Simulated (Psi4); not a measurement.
# P4 (SMILES P12P3P1P23): DSD-PBEP86/def2-SVPD (density fitting for correlation)

What is the vertical singlet–triplet gap of P4 at DSD-PBEP86/def2-SVPD (density fitting for correlation)? 

Program for the calculation: Psi4 1.11.

1 further run of the same task is left out (it didn't finish).

### Step 1. Starting point

P4 has 4 atoms, charge 0, and is taken as a singlet. As SMILES, `P12P3P1P23`. The shape is that of a PBE0-D4/def2-TZVP optimisation.

Bond lengths: P1–P2 2.184 Å, P1–P3 2.184 Å, P2–P3 2.184 Å, P1–P4 2.184 Å, P2–P4 2.184 Å, P3–P4 2.184 Å. Some angles: P1–P2–P3 60.0°, P1–P2–P4 60.0°, P3–P2–P4 60.0°, P2–P1–P3 60.0°, P2–P1–P4 60.0°, P3–P1–P4 60.0°, P1–P3–P2 60.0°, P1–P3–P4 60.0°, P2–P3–P4 60.0°, P1–P4–P2 60.0°.

### Step 2. The energy at DSD-PBEP86/def2-SVPD (density fitting for correlation)

p4.py

```python
import psi4

psi4.set_memory(1600000000)
psi4.set_num_threads(1)
psi4.core.set_output_file('p4.out', False)

geom = psi4.geometry("""
0 1
P     -0.724800    -0.100000     1.119400
P      1.294900     0.109800     0.315700
P     -0.185000    -1.091700    -0.749800
P     -0.385100     1.081900    -0.685200
units angstrom
symmetry c1
""")

psi4.set_options({
    'basis': 'def2-SVPD',
    'puream': True,
    'e_convergence': 1e-09,
    'd_convergence': 1e-08,
    'scf_type': 'pk',
    'dft_radial_points': 99,
    'dft_spherical_points': 590,
    'num_frozen_docc': 20,
})

energy_value = psi4.energy("dsd-pbep86", molecule=geom)
print(f'dsd-pbep86 energy: {energy_value:.10f} Eh')
for k, v in sorted(psi4.core.scalar_variables().items()):
    print(f'{k:45s} {v:18.10f}')
```

On the command line:

```
$ python p4.py
```

p4.out, shortened:

```text
[...]
  Running in c1 symmetry.
[...]
  Nuclear repulsion =  327.132424195368571
[...]
  Multiplicity = 1
[...]
  Nalpha       = 30
  Nbeta        = 30
[...]
    Number of basis functions: 96
[...]
   @RKS iter   1: -1363.56979045402909    8.99550e-02   1.22029e-03 ADIIS/DIIS
[...]
   @RKS iter   9: -1363.57900077881118   -3.66072e-11   2.47960e-09 DIIS
[...]
    Orbital Energies [Eh]
    ---------------------
    Doubly Occupied:
       1A    -78.946343     2A    -78.946314     3A    -78.946311
       4A    -78.946309     5A     -7.196529     6A     -7.196263
       7A     -7.196261     8A     -7.196260     9A     -5.183150
      10A     -5.182535    11A     -5.182533    12A     -5.182531
      13A     -5.181290    14A     -5.181290    15A     -5.181240
      16A     -5.181240    17A     -5.181239    18A     -5.181076
      19A     -5.181076    20A     -5.181075    21A     -0.991461
      22A     -0.664634    23A     -0.664623    24A     -0.664619
      25A     -0.431839    26A     -0.365903    27A     -0.365893
      28A     -0.365888    29A     -0.333849    30A     -0.333846
[...]
  @RKS Final Energy: -1363.57900077881118
   => Energetics <=
    Nuclear Repulsion Energy =            327.1324241953685714
    One-Electron Energy =               -2538.8395306400634581
    Two-Electron Energy =                 874.5053027700794246
    DFT Exchange-Correlation Energy =     -26.3771971041956661
    Empirical Dispersion Energy =           0.0000000000000000
    VV10 Nonlocal Energy =                  0.0000000000000000
    Total Energy =                      -1363.5790007788111780
[...]
 Multipole Moments:
 ------------------------------------------------------------------------------------
     Multipole            Electronic (a.u.)      Nuclear  (a.u.)        Total (a.u.)
 ------------------------------------------------------------------------------------
 L = 1.  Multiply by 2.5417464519 to convert [e a0] to [Debye]
 Dipole X            :         -0.0000104           -0.0000000           -0.0000104
 Dipole Y            :         -0.0000051           -0.0000000           -0.0000051
 Dipole Z            :         -0.0000047            0.0000000           -0.0000047
 Magnitude           :                                                    0.0000125
[...]
```

Standard output:

```text
dsd-pbep86 energy: -1363.8384780656 Eh
CURRENT ENERGY                                  -1363.8384780656
CURRENT REFERENCE ENERGY                        -1363.5790007788
DD SOLVATION ENERGY                                 0.0000000000
DFT FUNCTIONAL TOTAL ENERGY                     -1363.5790007788
DFT TOTAL ENERGY                                -1363.8384780656
DFT VV10 ENERGY                                     0.0000000000
DFT XC ENERGY                                     -26.3771971042
DOUBLE-HYBRID CORRECTION ENERGY                    -0.2594772868
DSD-PBEP86 DOUBLE-HYBRID CORRECTION ENERGY         -0.2594772868
DSD-PBEP86 TOTAL ENERGY                         -1363.8384780656
GRID ELECTRONS ALPHA                               30.0000002484
GRID ELECTRONS BETA                                30.0000002484
GRID ELECTRONS TOTAL                               60.0000004968
NUCLEAR REPULSION ENERGY                          327.1324241954
ONE-ELECTRON ENERGY                             -2538.8395306401
PCM POLARIZATION ENERGY                             0.0000000000
PE ENERGY                                           0.0000000000
SCF ITERATION ENERGY                            -1363.5790007788
SCF ITERATIONS                                      9.0000000000
SCF TOTAL ENERGY                                -1363.5790007788
TWO-ELECTRON ENERGY                               874.5053027701
XC GRID RADIAL POINTS                              99.0000000000
XC GRID SPHERICAL POINTS                          590.0000000000
XC GRID TOTAL POINTS                           220233.0000000000
```

It took 12 s on 1 thread of Intel Xeon Platinum 8259CL at 2.50GHz (Skylake/Cascade Lake), shared host; peak memory 0.63 GiB.

### Step 3. The triplet

input.json

```json
{
 "schema_name": "qcschema_input",
 "schema_version": 1,
 "molecule": {
  "schema_name": "qcschema_molecule",
  "schema_version": 2,
  "symbols": ["P", "P", "P", "P"],
  "geometry": [-1.3696735, -0.18897261, 2.11535942, 2.44700636, 0.20749193, 0.59658654, -0.34959933, -2.06301401, -1.41691665, -0.72773353, 2.04449469, -1.29484034],
  "molecular_charge": 0,
  "molecular_multiplicity": 3,
  "fix_symmetry": "c1",
  "fix_com": true,
  "fix_orientation": true
 },
 "driver": "energy",
 "model": {
  "method": "dsd-pbep86",
  "basis": "def2-SVPD"
 },
 "keywords": {
  "reference": "uks",
  "puream": true,
  "e_convergence": 1e-09,
  "d_convergence": 1e-08,
  "scf_type": "pk",
  "dft_radial_points": 99,
  "dft_spherical_points": 590,
  "num_frozen_docc": 20,
  "maxiter": 100
 }
}
```

On the command line:

```
$ psi4 --qcschema input.json -n 1 --memory 1600MB
```

stdout, shortened:

```text
[...]
  Running in c1 symmetry.
[...]
  Nuclear repulsion =  327.132424419381721
[...]
  Multiplicity = 3
[...]
  Nalpha       = 31
  Nbeta        = 29
[...]
    Number of basis functions: 96
[...]
   @UKS iter   1: -1363.36966775584733    2.90078e-01   1.70759e-03 ADIIS/DIIS
[...]
   @UKS iter  33: -1363.40804237181487   -2.31921e-11   8.00200e-09 DIIS
[...]
   @S^2 Observed:                2.023614977E+00
[...]
    Orbital Energies [Eh]
    ---------------------
    Alpha Occupied:
       1A    -78.953819     2A    -78.953803     3A    -78.950906
       4A    -78.950889     5A     -7.205343     6A     -7.205193
       7A     -7.203855     8A     -7.203768     9A     -5.198086
      10A     -5.197773    11A     -5.191671    12A     -5.191572
      13A     -5.190935    14A     -5.190533    15A     -5.189525
      16A     -5.189479    17A     -5.187223    18A     -5.187092
      19A     -5.186499    20A     -5.186484    21A     -1.019354
      22A     -0.702630    23A     -0.699817    24A     -0.678463
      25A     -0.455769    26A     -0.421804    27A     -0.384690
      28A     -0.383557    29A     -0.362499    30A     -0.350161
      31A     -0.171046
[...]
  @UKS Final Energy: -1363.40804237181487
   => Energetics <=
    Nuclear Repulsion Energy =            327.1324244193817208
    One-Electron Energy =               -2538.2129491344476264
    Two-Electron Energy =                 874.0571402088955892
    DFT Exchange-Correlation Energy =     -26.3846578656444457
    Empirical Dispersion Energy =           0.0000000000000000
    VV10 Nonlocal Energy =                  0.0000000000000000
    Total Energy =                      -1363.4080423718148722
[...]
 Multipole Moments:
 ------------------------------------------------------------------------------------
     Multipole            Electronic (a.u.)      Nuclear  (a.u.)        Total (a.u.)
 ------------------------------------------------------------------------------------
 L = 1.  Multiply by 2.5417464519 to convert [e a0] to [Debye]
 Dipole X            :         -0.1438743            0.0000000           -0.1438743
 Dipole Y            :         -0.1884254            0.0000000           -0.1884254
 Dipole Z            :          0.0555791            0.0028345            0.0584137
 Magnitude           :                                                    0.2441640
[...]
```

The result, in JSON:

```text
{
 "driver": "energy",
 "model": {
  "method": "dsd-pbep86",
  "basis": "def2-SVPD"
 },
 "success": true,
 "return_result": -1363.6547696103648,
 "properties": {
  "calcinfo_nbasis": 96,
  "calcinfo_nmo": 96,
  "calcinfo_nalpha": 31,
  "calcinfo_nbeta": 29,
  "calcinfo_natom": 4,
  "nuclear_repulsion_energy": 327.1324244193817,
  "return_energy": -1363.6547696103648,
  "scf_one_electron_energy": -2538.2129491344476,
  "scf_two_electron_energy": 874.0571402088956,
  "scf_xc_energy": -26.384657865644446,
  "scf_dipole_moment": [-0.14387426292644867, -0.18842536177714875, 0.058413680084455966],
  "scf_total_energy": -1363.4080423718149,
  "scf_iterations": 33
 }
}
```

Wall time 42 s (1 thread of Intel Xeon Platinum 8259CL at 2.50GHz (Skylake/Cascade Lake), shared host); peak memory 0.63 GiB.

### Step 4. What came out

Level: DSD-PBEP86/def2-SVPD (density fitting for correlation), 20 core orbitals frozen.

| quantity | value |
| --- | --- |
| singlet: total energy | -1363.83848 Eh |
| singlet: HOMO energy (SCF part's orbitals) | -9.08 eV |
| singlet: LUMO energy (SCF part's orbitals) | 1.27 eV |
| singlet: HOMO–LUMO gap (SCF part's orbitals) | 10.36 eV |
| triplet: total energy | -1363.65477 Eh |
| triplet: HOMO energy (SCF part's orbitals) (highest over α and β) | -4.65 eV |
| triplet: LUMO energy (SCF part's orbitals) (lowest over α and β) | -3.19 eV |
| triplet: ⟨S²⟩ | 2.024 |
| vertical energy of the triplet above the singlet | 4.999 eV |

In words: At this shape the triplet lies 5.00 eV (482 kJ/mol) above the singlet.
